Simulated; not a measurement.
Compare A (`C1OCOCO1`) with its isomer B (`COCC(=O)O`).

Calculated with an electronic-structure code (gas phase, PBE0-D4/def2-TZVP geometries, no zero-point term in ΔE). CBS: MP2 limit from def2 TZ/QZ plus the TZ coupled-cluster correction, frozen cores. Functionals use def2-TZVPP. B3LYP here is the variant with VWN-RPA as its local correlation; programs differ in this. One conformer a species, not always the lowest.

Which isomer does CCSD(T)/CBS put lower? Give the gap. (An estimate is asked.)

The calculation gave: B, by 21.5 kcal/mol.

Give E(B) − E(A) in kcal/mol with r2SCAN-D4, PBE0-D4, ωB97M-V, MP2/def2-TZVPP, HF/def2-TZVPP, CCSD/def2-TZVPP, B3LYP-D4. (Best estimate.)

The calculation gave: r2SCAN-D4 -23.8, PBE0-D4 -21.7, ωB97M-V -22.2, MP2/def2-TZVPP -22.6, HF/def2-TZVPP -22.7, CCSD/def2-TZVPP -20.8, B3LYP-D4 -24.9. None reverses the order clearly.

Largest T1 diagnostic: 0.014.

From PBE to PBE0 (25 % exact exchange), in def2-TZVPP and without D4, E(B) − E(A) moves by +3.2 kcal/mol. The D4 term adds +0.8 kcal/mol with B3LYP and +0.3 kcal/mol with PBE0; it sums over pairs of atoms, weighted by their polarisabilities, and B3LYP, whose exchange is more repulsive, gets the larger term.

Wall-clock times of runs on species here (12 atoms): PBE0-D4/def2-TZVPP single point (2 runs), 1.2 to 4.2 s each on 2 to 4 threads; CCSD(T)/def2-TZVPP single point (2 runs), 6.5 to 93 s each on 2 to 4 threads, plus one NVIDIA H100 GPU for one of the runs. They ran on AMD EPYC 7R13 or AMD EPYC 9R45. The hosts and some GPUs were shared, so the times are rough. The program was a development build.
